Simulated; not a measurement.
Reaction: HF (SMILES F) → F (doublet) + H (doublet) (the F-H bond breaks)
Each species at its own B3LYP-D3(BJ)/def2-TZVP minimum.

Total energies in hartree. Open shells are spin-unrestricted; no spin-orbit coupling. Cores are frozen in correlated methods. No relativity. For partners of very few electrons the exact lower level stands in for a higher one.

| species | HF/cc-pVTZ | CCSD(T)/cc-pVTZ | HF/cc-pVQZ | CCSD(T)/cc-pVQZ | CCSD(T)/cc-pV5Z | CCSDT(Q)/cc-pV5Z |
|---|---|---|---|---|---|---|
| 1: HF (fluorane, SMILES F) | -100.05760 | -100.33830 | -100.06726 | -100.37310 | -100.38511 | -100.38535 |
| 2: F (doublet) | -99.40552 | -99.62036 | -99.41377 | -99.65026 | -99.66063 | -99.66090 |
| 3: H (doublet) | -0.49981 | -0.49981 | -0.49995 | -0.49995 | -0.49999 | -0.49999 |

Work out the bond dissociation energy (enthalpy at 298 K, B3LYP-D3(BJ) rigid-rotor harmonic-oscillator terms) in kJ/mol: take Hartree-Fock from cc-pVQZ, extrapolate the CCSD(T) correlation energy as X^-3 (X = 3, 4), and add CCSDT(Q) - CCSD(T) in cc-pV5Z. The further terms named in the bracket sum to -0.00787 hartree. 1 hartree = 2625.5 kJ/mol.


Species 1: correlation (64·(-0.30584) - 27·(-0.28070))/37 = -0.32419; step -0.00024; E1 = -100.06726 + (-0.32419) + (-0.00024) = -100.39169
Species 2: correlation (64·(-0.23649) - 27·(-0.21484))/37 = -0.25229; step -0.00027; E2 = -99.41377 + (-0.25229) + (-0.00027) = -99.66633
Species 3: correlation (64·(0.00000) - 27·(0.00000))/37 = 0.00000; step +0.00000; E3 = -0.49995 + (0.00000) + (+0.00000) = -0.49995
-1·E1 +1·E2 +1·E3 -0.00787 = 0.21754 hartree = 571.2 kJ/mol. From measured enthalpies of formation at 298 K: 136.3 kcal/mol (Active Thermochemical Tables 1.112 (ions: stationary electron), as tabulated in the package chemicals). The calculations leave out spin-orbit terms. The composite differs from it by +1.1 kJ/mol; core, relativistic and spin-orbit terms are not in it.
